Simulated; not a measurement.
C₂H₄FNS (`NC(=S)CF`), relaxed with RKS PBE-D4/def2-SVP from a rough embedded geometry. The force threshold is 0.03 eV/Å; the program also tests the step.

The species carries charge 0 and has multiplicity 1.

Start:

```xyz
9

N     0.670   -0.925    0.696
C     0.514    0.270    0.133
S     1.710    1.407    0.220
C    -0.817    0.535   -0.655
F    -1.621   -0.618   -0.514
H    -0.064   -1.619    0.738
H     1.512   -1.111    1.260
H    -0.614    0.692   -1.686
H    -1.289    1.368   -0.192
```

(1) By how much does the energy fall, and how many steps does the optimiser take? (Estimate.)

(2) Which bonds change most? (An estimate is asked.)

(3) Give the relaxed structure. (Best estimate.)

Answers

(1) The program gave: 20.83 kJ/mol, in 5 steps, 1 of them rejected.

(2) The program gave: C2–C4 from 1.570 to 1.519 Å; C4–H8 from 1.063 to 1.111 Å; C4–H9 from 1.064 to 1.111 Å; C4–F5 from 1.413 to 1.396 Å.

(3) The calculation gave: 
```xyz
9

N     0.649   -0.924    0.734
C     0.537    0.277    0.137
S     1.678    1.479    0.152
C    -0.776    0.483   -0.599
F    -1.616   -0.628   -0.499
H    -0.120   -1.595    0.667
H     1.499   -1.146    1.253
H    -0.560    0.683   -1.670
H    -1.291    1.371   -0.175
```
